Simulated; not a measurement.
**Surface energy of the (100) face (lowest termination tried) of rutile MgF2 at several levels of theory**

No measured value is used here.

Q: Put these levels in order of the surface energy of the (100) face (lowest termination tried) that they give for rutile MgF2, smallest first: PBE, PBEsol, r²SCAN.

A: PBE (0.65 J/m²), PBEsol (0.75 J/m²), r²SCAN (0.88 J/m²)

Computed faces are unreconstructed. Each level is taken at its own relaxed cell. The program's density-functional and Hartree–Fock values are scalar-relativistic unless marked +SOC, with PAW data made under PBE.
